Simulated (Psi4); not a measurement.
# C2H3Al (ethynylalumane) at HF/def2-TZVP

Aim: the vertical singlet–triplet gap of C2H3Al (ethynylalumane) at HF/def2-TZVP, from 2 runs. 

Program for the calculation: Psi4 1.11.

6 further runs of the same task are left out: 6 that didn't finish. Runs told in other sessions of the task aren't counted.

**1. Starting point**

The species is C2H3Al (6 atoms), meant as a singlet with charge 0. SMILES: `C#[C][AlH2]`. Geometry: relaxed at PBE0-D4/def2-TZVP.

Bond lengths: C1–C2 1.211 Å, C2–Al3 1.906 Å, C1–H4 1.067 Å, Al3–H5 1.580 Å, Al3–H6 1.580 Å. Angles: C1–C2–Al3 179.9°, C2–C1–H4 180.0°, C2–Al3–H5 118.8°, C2–Al3–H6 118.8°, H5–Al3–H6 122.4°.

**2. A single-point energy at HF/def2-TZVP**

File c2h3al.inp:

```
memory 2.2 GB

molecule m {
  0 1
  C     -0.792800    -1.637600    -0.298100
  C     -0.266100    -0.564200    -0.106200
  Al     0.564800     1.124200     0.195000
  H     -1.257000    -2.583100    -0.467400
  H      1.356700     1.804700    -0.990500
  H      0.436600     1.792000     1.621000
  symmetry c1
}

set basis def2-TZVP
set reference rhf
set puream true
set e_convergence 1e-09
set d_convergence 1e-08
set scf_type pk

energy_value, wavefunction = energy('scf', return_wfn=True)
oeprop(wavefunction, 'LOWDIN_CHARGES', 'DIPOLE', 'MULLIKEN_CHARGES', title='SCF')
```

Run with:

```
$ psi4 -n 1 c2h3al.inp c2h3al.out
```

c2h3al.out, cut to the lines that bear on the results:

```text
[...]
  Running in c1 symmetry.
[...]
  Nuclear repulsion =   69.410462182866823
[...]
  Multiplicity = 1
[...]
  Nalpha       = 14
  Nbeta        = 14
[...]
    Number of basis functions: 117
[...]
   @RHF iter   1:  -319.30477212809603   -1.17612e+00   3.07683e-03 DIIS/ADIIS
[...]
   @RHF iter  11:  -319.37269402501613   -2.98428e-11   4.49854e-09 DIIS
[...]
    Orbital Energies [Eh]
    ---------------------
    Doubly Occupied:
       1A    -58.481840     2A    -11.240108     3A    -11.209841
       4A     -4.897892     5A     -3.213521     6A     -3.211245
       7A     -3.210631     8A     -1.016747     9A     -0.737871
      10A     -0.613685    11A     -0.489939    12A     -0.444668
      13A     -0.403548    14A     -0.395331
[...]
  @RHF Final Energy:  -319.37269402501613
   => Energetics <=
    Nuclear Repulsion Energy =             69.4104621828668229
    One-Electron Energy =                -578.4325781998549019
    Two-Electron Energy =                 189.6494219919719910
    Total Energy =                       -319.3726940250161306
[...]
 Multipole Moments:
 ------------------------------------------------------------------------------------
     Multipole            Electronic (a.u.)      Nuclear  (a.u.)        Total (a.u.)
 ------------------------------------------------------------------------------------
 L = 1.  Multiply by 2.5417464519 to convert [e a0] to [Debye]
 Dipole X            :          0.0270818           -0.1282970           -0.1012152
 Dipole Y            :          0.0578576           -0.2645524           -0.2066948
 Dipole Z            :          0.0107834           -0.0479866           -0.0372031
 Magnitude           :                                                    0.2331337
[...]
  Mulliken Charges: (a.u.)
   Center  Symbol    Alpha    Beta     Spin     Total
       1     C     3.07764  3.07764  0.00000 -0.15527
       2     C     3.20862  3.20862  0.00000 -0.41724
       3    AL     6.17608  6.17608  0.00000  0.64783
       4     H     0.40171  0.40171  0.00000  0.19658
       5     H     0.56798  0.56798  0.00000 -0.13596
       6     H     0.56797  0.56797  0.00000 -0.13594
   Total alpha = 14.00000, Total beta = 14.00000, Total charge =  0.00000
  Lowdin Charges: (a.u.)
   Center  Symbol    Alpha    Beta     Spin     Total
[...]
```

It took 3.6 s on 1 thread of Intel Xeon 6975P-C (Granite Rapids), shared host; peak memory 0.56 GiB.

**3. The triplet: energy and forces at UHF/def2-TZVP**

File calc.in:

```
memory 2200 mb

molecule {
  0 3
  C     -0.792800    -1.637600    -0.298100
  C     -0.266100    -0.564200    -0.106200
  Al     0.564800     1.124200     0.195000
  H     -1.257000    -2.583100    -0.467400
  H      1.356700     1.804700    -0.990500
  H      0.436600     1.792000     1.621000
  symmetry c1
}

set {
  reference     uhf
  puream        true
  e_convergence 1e-09
  d_convergence 1e-08
  scf_type      pk
  maxiter       100
}

gradient('hf/def2-TZVP')
```

Run with:

```
$ psi4 -n 1 calc.in calc.out
```

calc.out, cut to the lines that bear on the results:

```text
[...]
  Running in c1 symmetry.
[...]
  Nuclear repulsion =   69.410462182866823
[...]
  Multiplicity = 3
[...]
  Nalpha       = 15
  Nbeta        = 13
[...]
    Number of basis functions: 117
[...]
   @UHF iter   1:  -318.97101772862294   -8.42367e-01   4.29413e-03 DIIS/ADIIS
[...]
   @UHF iter  22:  -319.21751912575002   -8.58336e-12   3.33996e-09 DIIS
[...]
   @S^2 Observed:                2.036223279E+00
[...]
  @UHF Final Energy:  -319.21751912575002
   => Energetics <=
    Nuclear Repulsion Energy =             69.4104621828668229
    One-Electron Energy =                -577.8524684901951787
    Two-Electron Energy =                 189.2244871815783256
    Total Energy =                       -319.2175191257500728
  UHF NO Occupations:
  HONO-2 :   13  A 1.9882549
  HONO-1 :   14  A 1.0000000
  HONO-0 :   15  A 1.0000000
  LUNO+0 :   16  A 0.0117451
  LUNO+1 :   17  A 0.0032492
[...]
 Multipole Moments:
 ------------------------------------------------------------------------------------
     Multipole            Electronic (a.u.)      Nuclear  (a.u.)        Total (a.u.)
 ------------------------------------------------------------------------------------
 L = 1.  Multiply by 2.5417464519 to convert [e a0] to [Debye]
 Dipole X            :         -0.6107379           -0.1282970           -0.7390349
 Dipole Y            :         -1.2392443           -0.2645524           -1.5037967
 Dipole Z            :         -0.2205669           -0.0479866           -0.2685534
 Magnitude           :                                                    1.6969673
[...]
  -Total Gradient:
     Atom            X                  Y                   Z
    ------   -----------------  -----------------  -----------------
       1        0.062572330059     0.127472847757     0.022783628887
       2       -0.057268641654    -0.116607335864    -0.020828607220
       3       -0.005631320763    -0.011464128921    -0.002083077102
       4       -0.003475512664    -0.007105070519    -0.001273286875
       5        0.001652695791     0.003844489491     0.001400781372
       6        0.002150449230     0.003859198058     0.000000560936
[...]
```

Run time: 11 s. Hardware: 1 thread of Intel Xeon 6975P-C (Granite Rapids), shared host; peak memory 0.56 GiB.

**4. Outcome**

At HF/def2-TZVP:

| quantity | value |
| --- | --- |
| singlet: total energy | -319.37269 Eh |
| singlet: dipole moment | 0.59 D |
| singlet: HOMO energy | -10.76 eV |
| singlet: LUMO energy | 0.92 eV |
| singlet: HOMO–LUMO gap | 11.68 eV |
| triplet: total energy | -319.21752 Eh |
| triplet: dipole moment | 4.31 D |
| triplet: HOMO energy (highest over α and β) | -5.64 eV |
| triplet: LUMO energy (lowest over α and β) | -1.48 eV |
| triplet: ⟨S²⟩ | 2.036 |
| triplet: largest force on an atom | 7.395 eV/Å |
| vertical energy of the triplet above the singlet | 4.223 eV |

**Reading.** At this shape the triplet lies 4.22 eV (407 kJ/mol) above the singlet.
